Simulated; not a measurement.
Geometry (Å), basis aug-cc-pVQZ:
```xyz
2

N      0.00000     0.00000    -0.63623
N      0.00000     0.00000     0.63623
```

Output of a run of the program:

```
WARN dft: RAYON_NUM_THREADS=1 ignored (pool sized by the plan → 1); use --threads N
Functional definition: HF
integrals: 0.70 GiB planned
991 factors; integrals over basis functions are off by at most 8.7e-4 eV
mean field: 0.41 GiB planned
mean field evaluation 1: about -2957.5459 eV, gradient 9.6e0 eV
mean field evaluation 2: about -2957.5461 eV, gradient 9.6e0 eV
mean field evaluation 4: about -2958.1837 eV, gradient 9.4e-1 eV
mean field evaluation 8: about -2958.1895 eV, gradient 3.8e-4 eV
mean field evaluation 16: about -2958.1895 eV, gradient 1.2e-5 eV
mean field evaluation 32: about -2960.4618 eV, gradient 1.5e0 eV
mean field evaluation 64: about -2958.1895 eV, gradient 4.8e-4 eV
mean field evaluation 96: about -2959.2471 eV, gradient 1.9e-4 eV
mean field evaluation 128: about -2959.1983 eV, gradient 1.6e0 eV
mean field evaluation 160: about -2960.3702 eV, gradient 4.4e-3 eV
mean field evaluation 192: about -2960.4765 eV, gradient 9.4e-4 eV
mean field evaluation 224: about -2959.2465 eV, gradient 6.7e-2 eV
mean field evaluation 256: about -2959.0981 eV, gradient 1.2e0 eV
mean field evaluation 288: about -2959.2471 eV, gradient 3.3e-4 eV
mean field evaluation 320: about -2958.4957 eV, gradient 1.5e-1 eV
mean field evaluation 352: about -2959.2463 eV, gradient 2.6e-1 eV
mean field evaluation 384: about -2960.3701 eV, gradient 5.6e-3 eV
mean field evaluation 416: about -2959.2471 eV, gradient 1.8e-3 eV
mean field evaluation 448: about -2959.2471 eV, gradient 1.2e-3 eV
mean field evaluation 480: about -2959.2468 eV, gradient 3.6e-2 eV
mean field evaluation 512: about -2945.5559 eV, gradient 1.5e1 eV
mean field evaluation 544: about -2959.2471 eV, gradient 1.7e-6 eV
mean field -2960.47654411 eV, -108.7955063129 hartree, gradient 2.3e-6 eV, S^2 2.303567; 16 other end points of the search recorded, 0 dependent functions left out
determinant -2960.47654411 eV, -108.7955063129 hartree, with singles and doubles -2970.09655727 eV, -109.1490352759 hartree
determinant -2959.24705404 eV, -108.7503233862 hartree, with singles and doubles -2969.13868122 eV, -109.1138339802 hartree
determinant -2958.49748507 eV, -108.7227772349 hartree, with singles and doubles -2969.00910180 eV, -109.1090720247 hartree
determinant -2958.18947503 eV, -108.7114580745 hartree, with singles and doubles -2969.13294381 eV, -109.1136231344 hartree
determinant -2960.37009244 eV, -108.7915942863 hartree, with singles and doubles -2970.17116183 eV, -109.1517769429 hartree
2 core orbitals not correlated
reference -2960.47654411 eV, -108.7955063129 hartree; 6, 4 occupied and 152, 154 virtual orbitals, 991 factors
second order -8.33390074 eV of doubles, -0.00000000 eV of singles
coupled cluster: 1.83 GiB planned
cycle   1  -9.43128590 eV  change    -1.1e0 eV  update   2.7e-2
cycle   2  -9.47080701 eV  change   -4.0e-2 eV  update   8.2e-3
cycle   3  -9.47486947 eV  change   -4.1e-3 eV  update   4.4e-3
cycle   4  -9.48457515 eV  change   -9.7e-3 eV  update   2.5e-3
cycle   5  -9.49152757 eV  change   -7.0e-3 eV  update   1.7e-3
cycle   6  -9.49608642 eV  change   -4.6e-3 eV  update   9.7e-4
cycle   7  -9.49753510 eV  change   -1.4e-3 eV  update   4.7e-4
cycle   8  -9.49767314 eV  change   -1.4e-4 eV  update   2.6e-4
cycle   9  -9.49743136 eV  change    2.4e-4 eV  update   1.7e-4
cycle  10  -9.49727977 eV  change    1.5e-4 eV  update   8.9e-5
cycle  11  -9.49720572 eV  change    7.4e-5 eV  update   3.9e-5
cycle  12  -9.49719096 eV  change    1.5e-5 eV  update   1.6e-5
cycle  13  -9.49719505 eV  change   -4.1e-6 eV  update   6.3e-6
cycle  14  -9.49719881 eV  change   -3.8e-6 eV  update   2.6e-6
coupled cluster: 1.83 GiB planned
perturbative correction -0.53765165 eV, -0.0197583339 hartree
WARN: the results are in doubt because among natural orbitals full CI differs from the method by -0.082 eV
Total energy: -2970.51139457 eV, -109.1642802656 hartree
In doubt: among natural orbitals full CI differs from the method by -0.082 eV
```

Task: Write an input that produces this run.

Result: Several could match; the one computed here: 
Input:
```yaml
crystal:
  periodic: [false, false, false]
  atoms:
    - {symbol: N, position_ang: [-0.00000000, -0.00000000, -0.63622826]}
    - {symbol: N, position_ang: [0.00000000, 0.00000000, 0.63622826]}
basis:
  gaussian:
    orbitals: aug-cc-pVQZ
magnetization: {spin_polarized: true, initial_magnetization: 2}
correlation: {method: ccsd_t, electrons: outside_noble_gas}
```

This is triplet N2, an excited state; the ground state is a closed-shell singlet. The determinant is spin-contaminated: <S^2> is 2.30 against 2.00 for a pure state. It is the lowest unrestricted Hartree–Fock solution found, but a poor reference for coupled cluster (T1 diagnostic 0.067). The nearly pure determinant at -2960.370 eV (<S^2> 2.02, a saddle point of the mean field) gives a lower energy after a few cycles with singles and doubles, so the total energy depends on the reference chosen.
